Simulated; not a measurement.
Job for the program: R-r2SCAN/def2-TZVPPD on SiH4 (SMILES [SiH4]). Files ending in .json are basis or fitting sets from the Basis Set Exchange.

Input:
```yaml
crystal:
  periodic: [false, false, false]
  atoms:
    - {symbol: Si, position_ang: [-0.01403670, -0.00036480, 0.16241460]}
    - {symbol: H, position_ang: [0.61465938, 1.04075699, 1.01291208]}
    - {symbol: H, position_ang: [0.23914788, 0.38959032, -1.24868458]}
    - {symbol: H, position_ang: [-1.47000788, -0.03709266, 0.39428840]}
    - {symbol: H, position_ang: [0.62066218, -1.30879196, 0.41315955]}
basis:
  gaussian:
    orbitals: def2-TZVPPD.json
hamiltonian:
  xc: {name: r2SCAN}
scf: {lower_state_search: off}
```

Program output:

```
Functional definition: r2SCAN
[...]
these checks for a lower state are left out or cut short: stability, starts, cluster_reference, orbital_swaps, neighbouring_geometries, increment
integrals: 0.03 GiB planned
541 factors; their error is unknown
mean field: 0.28 GiB planned
mean field evaluation 1: about -7941.2499 eV, gradient 1.2e1 eV
mean field evaluation 2: about -7941.6512 eV, gradient 6.3e0 eV
mean field evaluation 4: about -7941.7687 eV, gradient 9.0e-2 eV
mean field evaluation 8: about -7941.7517 eV, gradient 3.6e-3 eV
mean field -7941.75174187 eV, -291.8539934012 hartree, gradient 6.3e-6 eV, S^2 0.000000; 0 other end points of the search recorded, 0 dependent functions left out
reference -7941.75175221 eV, -291.8539937810 hartree; 9, 9 occupied and 107, 107 virtual orbitals, 541 factors
Total energy: -7941.75175221 eV, -291.8539937810 hartree
Checks for a lower state left out: stability, starts, cluster_reference, orbital_swaps, neighbouring_geometries, increment
```

The run converged.

Cost: roughly 1.4 core-seconds.
